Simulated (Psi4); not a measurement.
# C3O2 (carbon suboxide) at TPSSh/6-311+G(d,p)

What is the vertical singlet–triplet gap of C3O2 (carbon suboxide) at TPSSh/6-311+G**? 

The calculation is run with Psi4 1.11.

1 further run of the same task is left out (set aside as unsound or not needed).

**1. Starting point**

The species is C3O2 (5 atoms), meant as a singlet with charge 0. As SMILES, `O=C=C=C=O`. The shape is that of a PBE0-D4/def2-TZVP optimisation.

Bond lengths: O1–C2 1.155 Å, C2–C3 1.272 Å, C3–C4 1.272 Å, C4–O5 1.155 Å. Angles: O1–C2–C3 180.0°, C2–C3–C4 179.9°, C3–C4–O5 180.0°.

**2. A single-point energy at TPSSh/6-311+G(d,p)**

File job.py:

```python
import psi4

psi4.set_memory(1600000000)
psi4.set_num_threads(1)
psi4.set_output_file('run.log', False)

m = psi4.geometry("""
0 1
O      0.309400    -2.066800     1.252900
C      0.166300    -1.090000     0.652600
C      0.008600    -0.014800    -0.008100
C     -0.146600     1.060500    -0.669200
O     -0.287900     2.037500    -1.269700
symmetry c1
no_reorient
no_com
""")

psi4.set_options({
    'basis': '6-311+G**',
    'puream': True,
    'e_convergence': 1e-09,
    'd_convergence': 1e-08,
    'scf_type': 'pk',
    'dft_radial_points': 99,
    'dft_spherical_points': 590,
})

result = psi4.energy("tpssh")
print(f'tpssh energy: {result:.10f} Eh')
```

On the command line:

```
$ python job.py
```

run.log:

```text
[...]
  Running in c1 symmetry.
[...]
  Nuclear repulsion =  123.055122810583683
[...]
  Multiplicity = 1
[...]
  Nalpha       = 17
  Nbeta        = 17
[...]
    Number of basis functions: 110
[...]
   @RKS iter   1:  -264.55868108315485   -3.64183e-01   6.97493e-03 ADIIS/DIIS
[...]
   @RKS iter  11:  -264.80763940375527   -1.47793e-12   2.96436e-09 DIIS
[...]
    Orbital Energies [Eh]
    ---------------------
    Doubly Occupied:
       1A    -19.137961     2A    -19.137947     3A    -10.261681
       4A    -10.261675     5A    -10.147972     6A     -1.123218
       7A     -1.122503     8A     -0.811962     9A     -0.688943
      10A     -0.518771    11A     -0.510909    12A     -0.474472
      13A     -0.474472    14A     -0.449269    15A     -0.449269
      16A     -0.285408    17A     -0.285408
[...]
  @RKS Final Energy:  -264.80763940375527
   => Energetics <=
    Nuclear Repulsion Energy =            123.0551228105836827
    One-Electron Energy =                -602.7433594262215593
    Two-Electron Energy =                 245.0929718922289169
    DFT Exchange-Correlation Energy =     -30.2123746803462723
    Empirical Dispersion Energy =           0.0000000000000000
    VV10 Nonlocal Energy =                  0.0000000000000000
    Total Energy =                       -264.8076394037552745
[...]
 Multipole Moments:
 ------------------------------------------------------------------------------------
     Multipole            Electronic (a.u.)      Nuclear  (a.u.)        Total (a.u.)
 ------------------------------------------------------------------------------------
 L = 1.  Multiply by 2.5417464519 to convert [e a0] to [Debye]
 Dipole X            :         -0.6457266            0.6459084            0.0001818
 Dipole Y            :          0.9450110           -0.9452410           -0.0002300
 Dipole Z            :          0.5340820           -0.5340366            0.0000454
 Magnitude           :                                                    0.0002966
[...]
```

On the terminal:

```text
tpssh energy: -264.8076394038 Eh
```

Run time: 22 s. Hardware: 1 thread of Intel Xeon 6975P-C (Granite Rapids), shared host; peak memory 0.53 GiB.

**3. The triplet: energy and gradient at UTPSSh/6-311+G(d,p)**

File job.inp:

```
memory 1.6 GB

molecule m {
  0 3
  O      0.309400    -2.066800     1.252900
  C      0.166300    -1.090000     0.652600
  C      0.008600    -0.014800    -0.008100
  C     -0.146600     1.060500    -0.669200
  O     -0.287900     2.037500    -1.269700
  symmetry c1
  no_reorient
  no_com
}

set {
  reference uks
  puream true
  e_convergence 1e-09
  d_convergence 1e-08
  scf_type pk
  dft_radial_points 99
  dft_spherical_points 590
  maxiter 200
}

e, wfn = gradient('tpssh/6-311+G**', return_wfn=True)
oeprop(wfn, 'WIBERG_LOWDIN_INDICES', 'MAYER_INDICES', 'MULLIKEN_CHARGES')
print_variables()
```

On the command line:

```
$ psi4 -i job.inp -o job.out -n 1
```

job.out, shortened:

```text
[...]
  Running in c1 symmetry.
[...]
  Nuclear repulsion =  123.055122810583683
[...]
  Multiplicity = 3
[...]
  Nalpha       = 18
  Nbeta        = 16
[...]
    Number of basis functions: 110
[...]
   @UKS iter   1:  -264.45478659100104   -2.60289e-01   6.06111e-03 ADIIS/DIIS
[...]
   @UKS iter  15:  -264.66099089686668   -8.35598e-12   5.19114e-09 DIIS
[...]
   @S^2 Observed:                2.004821072E+00
[...]
  @UKS Final Energy:  -264.66099089686668
   => Energetics <=
    Nuclear Repulsion Energy =            123.0551228105836827
    One-Electron Energy =                -602.6574647897235764
    Two-Electron Energy =                 245.1924061236808541
    DFT Exchange-Correlation Energy =     -30.2510550414076000
    Empirical Dispersion Energy =           0.0000000000000000
    VV10 Nonlocal Energy =                  0.0000000000000000
    Total Energy =                       -264.6609908968666787
[...]
 Multipole Moments:
 ------------------------------------------------------------------------------------
     Multipole            Electronic (a.u.)      Nuclear  (a.u.)        Total (a.u.)
 ------------------------------------------------------------------------------------
 L = 1.  Multiply by 2.5417464519 to convert [e a0] to [Debye]
 Dipole X            :         -0.6461602            0.6459084           -0.0002518
 Dipole Y            :          0.9452627           -0.9452410            0.0000217
 Dipole Z            :          0.5344068           -0.5340366            0.0003702
 Magnitude           :                                                    0.0004483
[...]
  -Total Gradient:
     Atom            X                  Y                   Z
    ------   -----------------  -----------------  -----------------
       1       -0.009630674743     0.065785252255    -0.040442796231
       2        0.004196586227    -0.028577627163     0.017573258990
       3        0.000034403586     0.000013109507    -0.000016104782
       4       -0.004107695181     0.028504722179    -0.017488910206
       5        0.009507485153    -0.065725444208     0.040374549587
[...]
  Mulliken Charges: (a.u.)
   Center  Symbol    Alpha    Beta     Spin     Total
       1     O     4.26610  3.90113  0.36497 -0.16723
       2     C     3.77502  3.48354  0.29148 -1.25856
       3     C     1.91758  1.23055  0.68703  2.85187
       4     C     3.77516  3.48368  0.29148 -1.25885
[...]
```

Wall time 50 s (1 thread of Intel Xeon 6975P-C (Granite Rapids), shared host); peak memory 0.53 GiB.

**4. Outcome**

Level: TPSSh/6-311+G**.

```
                                        quantity          value
                           singlet: total energy  -264.80764 Eh
                          singlet: dipole moment         0.00 D
                            singlet: HOMO energy       -7.77 eV
                            singlet: LUMO energy       -2.26 eV
                          singlet: HOMO–LUMO gap        5.51 eV
                           triplet: total energy  -264.66099 Eh
                          triplet: dipole moment         0.00 D
     triplet: HOMO energy (highest over α and β)       -3.72 eV
                                   triplet: ⟨S²⟩          2.005
               triplet: largest force on an atom     4.002 eV/Å
vertical energy of the triplet above the singlet       3.991 eV
```

In words: At this shape the triplet lies 3.99 eV (92 kcal/mol) above the singlet. Mulliken charges (triplet) run from -1.26 on C4 to +2.85 on C3; in a basis this large or diffuse they mean little.
